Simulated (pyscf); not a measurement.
# Routes from H₂N–Ta(Cl)(Cl)(Cl)–Cl (SMILES [NH2][Ta]([Cl])([Cl])([Cl])[Cl]) + HCl (SMILES Cl)

Candidate steps break at most two bonds and form at most two. Each was searched with GFN2-xTB (tblite) first. Single points on ωB97X-D3(BJ)/def2-SVP structures (PySCF, gas phase). Energies: ωB97M-D3(BJ)/def2-TZVP, kcal/mol, from the separated reactants, singlet surface; ΔG‡ with ideal gas, 1 atm, RRHO with modes under 100 cm⁻¹ raised to 100, one conformer, R ln 2 for chiral ones without a mode under 150 cm⁻¹.

```tsv
products	type	ΔE‡	ΔE	ΔG‡ 298 K	ΔG‡ 900 K	ν‡ (cm⁻¹)
Cl–Ta(Cl)(Cl)(Cl)–Cl + NH₃	four-centre exchange	3.3	-4.1	13.5	34.7	287i
H₂N–Ta(Cl)(Cl)(Cl)–Cl + HCl	four-centre exchange	13.3	0.0	22.2	43.5	509i
```

Row 1: On the reactant side the descent ends in an adduct with a Cl–Ta contact, 2.8 kcal/mol under the separated species and 2.1 kcal/mol under the saddle at ωB97X-D3(BJ)/def2-TZVP. On the product side the descent ends in an adduct with a N–Ta contact, 34.0 kcal/mol under the separated species and 40.3 kcal/mol under the saddle at ωB97X-D3(BJ)/def2-TZVP. Row 2: On the reactant side the descent ends in an adduct with a Cl–Ta contact, 3.1 kcal/mol under the separated species and 12.0 kcal/mol under the saddle at ωB97X-D3(BJ)/def2-TZVP. On the product side the descent ends in an adduct with a Cl–Ta contact, 3.1 kcal/mol under the separated species and 11.9 kcal/mol under the saddle at ωB97X-D3(BJ)/def2-TZVP. 

Plain bond fissions and candidates not yet searched are not listed, and one of them may be faster. Each barrier is that of the saddle found; lower ones may exist. Elements past Kr carry the def2 core potentials, without spin-orbit coupling.
